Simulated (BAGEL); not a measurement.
# RI-MP2/cc-pVDZ (density fitting with qzvpp-jkfit) run of C2H2FNO (SMILES N#COCF)

Aim: the energy change on altering one bond length of C2H2FNO at RI-MP2/cc-pVDZ (density fitting with qzvpp-jkfit), from 2 runs. 

Program for the calculation: BAGEL 1.2.2.

1 further run of the same task is left out (set aside as unsound or not needed).

### Step 1. The structure to begin with

C2H2FNO has 7 atoms, charge 0, and is taken as a singlet. SMILES: `N#COCF`. The coordinates come from a PBE0-D4/def2-TZVP relaxation. This is a higher conformer, about 8 kJ/mol above the lowest found by a separate search.

Bond lengths: N1–C2 1.154 Å, C2–O3 1.284 Å, O3–C4 1.436 Å, C4–F5 1.336 Å, C4–H6 1.093 Å, C4–H7 1.093 Å. Angles: N1–C2–O3 178.9°, C2–O3–C4 114.3°, O3–C4–F5 105.4°, O3–C4–H6 109.0°, O3–C4–H7 109.0°, F5–C4–H6 110.2°, F5–C4–H7 110.2°, H6–C4–H7 112.8°.

### Step 2. A single-point energy at RI-MP2/cc-pVDZ (density fitting with qzvpp-jkfit)

Input file input.json:

```json
{ "bagel" : [

{
  "title" : "molecule",
  "basis" : "cc-pvdz.json",
  "df_basis" : "qzvpp-jkfit",
  "angstrom" : "true",
  "geometry" : [
    { "atom" : "N", "xyz" : [       1.845800,      -0.989600,       1.394100 ] },
    { "atom" : "C", "xyz" : [       1.086400,      -0.857300,       0.535600 ] },
    { "atom" : "O", "xyz" : [       0.249300,      -0.730400,      -0.430000 ] },
    { "atom" : "C", "xyz" : [      -0.589600,       0.431400,      -0.337100 ] },
    { "atom" : "F", "xyz" : [      -1.373100,       0.390700,      -1.418800 ] },
    { "atom" : "H", "xyz" : [      -1.195200,       0.361300,       0.569800 ] },
    { "atom" : "H", "xyz" : [       0.037700,       1.326000,      -0.359300 ] }
  ]
},

{ "title" : "hf" },

{ "title" : "mp2", "ncore" : 5 }

]}
```

The basis set cc-pVDZ is read from a file made from the Basis Set Exchange's data (not shown).

Run with:

```
BAGEL_NUM_THREADS=1 BAGEL input.json > input.out
```

Log:

```text
* using 1 threads per process

  ===============================================================
  ===============================================================

  *** Geometry ***

  { "atom" : "N", "xyz" : [      3.488056,     -1.870073,      2.634467 ] },
  { "atom" : "C", "xyz" : [      2.052998,     -1.620062,      1.012137 ] },
  { "atom" : "O", "xyz" : [      0.471109,     -1.380256,     -0.812582 ] },
  { "atom" : "C", "xyz" : [     -1.114183,      0.815228,     -0.637027 ] },
  { "atom" : "F", "xyz" : [     -2.594783,      0.738316,     -2.681143 ] },
  { "atom" : "H", "xyz" : [     -2.258601,      0.682758,      1.076766 ] },
  { "atom" : "H", "xyz" : [      0.071243,      2.505777,     -0.678979 ] },

  Number of auxiliary basis functions:      417

  Since a DF basis is specified, we compute 2- and 3-index integrals:
    o Being stored without compression. Storage requirement is 0.021 GB

  Number of basis functions:       80
  Number of electrons      :       38

    * METHOD: MOLECULE                             0.17

  *** RHF ***

  === Nuclear Repulsion ===
   158.0479698843

      * DIIS with orbital gradients will be used.

  === RHF iteration (cc-pvdz.json) ===
      0       -305.37350509          0.01858561           0.05
      1       -305.49457861          0.01570510           0.04
      2       -305.61853184          0.00228056           0.04
      3       -305.62150685          0.00119497           0.04
      4       -305.62252293          0.00021655           0.04
      5       -305.62258157          0.00008696           0.04
      6       -305.62258976          0.00002918           0.04
      7       -305.62259087          0.00001421           0.04
      8       -305.62259115          0.00000846           0.04
      9       -305.62259124          0.00000461           0.04
     10       -305.62259129          0.00000225           0.04
     11       -305.62259129          0.00000049           0.04
     12       -305.62259129          0.00000021           0.04
     13       -305.62259129          0.00000007           0.04
     14       -305.62259129          0.00000003           0.04
     15       -305.62259129          0.00000002           0.04
     16       -305.62259129          0.00000001           0.04
    * SCF iteration converged.

    * Permanent dipole moment:
           (    0.857230,    -0.869215,     0.223738) a.u.

    * METHOD: HF                                   0.86

  *** RHF ***

  === Nuclear Repulsion ===
   158.0479698843

      * DIIS with orbital gradients will be used.

  === RHF iteration (cc-pvdz.json) ===
      0       -305.62259129          0.00000000           0.04
    * SCF iteration converged.

    * Permanent dipole moment:
           (    0.857230,    -0.869215,     0.223738) a.u.

  === DF-MP2 calculation ===

    * freezing 5 orbitals
    * 3-index integral transformation done
    * assembly done

      MP2 correlation energy:   -0.7770950767      0.04

      MP2 total energy:       -306.3996863697

    * METHOD: MP2                                  0.14

  ===============================================================
```

Run time: 1.3 s. Hardware: 1 thread of Arm Neoverse V1, shared host; peak memory 0.097 GiB.

### Step 3. The distorted shape, same level

Input file input.json:

```json
{ "bagel" : [

{
  "title" : "molecule",
  "basis" : "cc-pvdz.json",
  "df_basis" : "qzvpp-jkfit",
  "angstrom" : true,
  "geometry" : [
    { "atom" : "N", "xyz" : [    1.751688,   -1.123814,    1.397431 ] },
    { "atom" : "C", "xyz" : [    0.992288,   -0.991514,    0.538931 ] },
    { "atom" : "O", "xyz" : [    0.155188,   -0.864614,   -0.426669 ] },
    { "atom" : "C", "xyz" : [   -0.683712,    0.297186,   -0.333769 ] },
    { "atom" : "F", "xyz" : [   -1.467212,    0.256486,   -1.415469 ] },
    { "atom" : "H", "xyz" : [   -1.289312,    0.227086,    0.573131 ] },
    { "atom" : "H", "xyz" : [    0.037700,    1.326000,   -0.359300 ] }
  ]
},
{ "title" : "hf" },
{ "title" : "mp2", "ncore" : 5 }

]}
```

The basis set cc-pVDZ is read from a file made from the Basis Set Exchange's data (not shown).

Run with:

```
BAGEL_NUM_THREADS=1 BAGEL input.json > input.out
```

Log:

```text
* using 1 threads per process

  ===============================================================
  ===============================================================

  *** Geometry ***

  { "atom" : "N", "xyz" : [      3.310211,     -2.123701,      2.640762 ] },
  { "atom" : "C", "xyz" : [      1.875153,     -1.873690,      1.018432 ] },
  { "atom" : "O", "xyz" : [      0.293263,     -1.633884,     -0.806288 ] },
  { "atom" : "C", "xyz" : [     -1.292028,      0.561600,     -0.630732 ] },
  { "atom" : "F", "xyz" : [     -2.772629,      0.484688,     -2.674849 ] },
  { "atom" : "H", "xyz" : [     -2.436447,      0.429130,      1.083061 ] },
  { "atom" : "H", "xyz" : [      0.071243,      2.505777,     -0.678979 ] },

  Number of auxiliary basis functions:      417

  Since a DF basis is specified, we compute 2- and 3-index integrals:
    o Being stored without compression. Storage requirement is 0.021 GB

  Number of basis functions:       80
  Number of electrons      :       38

    * METHOD: MOLECULE                             0.17

  *** RHF ***

  === Nuclear Repulsion ===
   157.3331122706

      * DIIS with orbital gradients will be used.

  === RHF iteration (cc-pvdz.json) ===
      0       -305.35230391          0.01880206           0.04
      1       -305.47654667          0.01583373           0.04
      2       -305.60347510          0.00228202           0.04
      3       -305.60656052          0.00120657           0.04
      4       -305.60761007          0.00021740           0.04
      5       -305.60766923          0.00008745           0.04
      6       -305.60767754          0.00002908           0.04
      7       -305.60767868          0.00001427           0.04
      8       -305.60767895          0.00000849           0.04
      9       -305.60767905          0.00000461           0.04
     10       -305.60767909          0.00000231           0.04
     11       -305.60767910          0.00000049           0.04
     12       -305.60767910          0.00000021           0.04
     13       -305.60767910          0.00000007           0.04
     14       -305.60767910          0.00000003           0.04
     15       -305.60767910          0.00000002           0.04
     16       -305.60767910          0.00000001           0.04
    * SCF iteration converged.

    * Permanent dipole moment:
           (    0.868545,    -0.832272,     0.220223) a.u.

    * METHOD: HF                                   0.84

  *** RHF ***

  === Nuclear Repulsion ===
   157.3331122706

      * DIIS with orbital gradients will be used.

  === RHF iteration (cc-pvdz.json) ===
      0       -305.60767910          0.00000000           0.04
    * SCF iteration converged.

    * Permanent dipole moment:
           (    0.868545,    -0.832272,     0.220222) a.u.

  === DF-MP2 calculation ===

    * freezing 5 orbitals
    * 3-index integral transformation done
    * assembly done

      MP2 correlation energy:   -0.7807190140      0.04

      MP2 total energy:       -306.3883981144

    * METHOD: MP2                                  0.13

  ===============================================================
```

Wall time 1.3 s (1 thread of Arm Neoverse V1, shared host); peak memory 0.097 GiB.

### Step 4. Outcome

Level: RI-MP2/cc-pVDZ (density fitting with qzvpp-jkfit), 5 core orbitals frozen.

| quantity | value |
| --- | --- |
| first shape: total energy | -306.39969 Eh |
| first shape: correlation energy (5 core orbitals frozen) | -777.1 mEh |
| distorted shape: total energy | -306.38840 Eh |
| distorted shape: correlation energy (5 core orbitals frozen) | -780.7 mEh |
| energy change with the C4–H7 bond stretched from 1.093 to 1.257 Å | 0.307 eV |

With the C4–H7 bond stretched from 1.093 to 1.257 Å the energy rises by 0.31 eV (29.6 kJ/mol). The first shape isn't relaxed at this level, so the change isn't measured from a minimum.
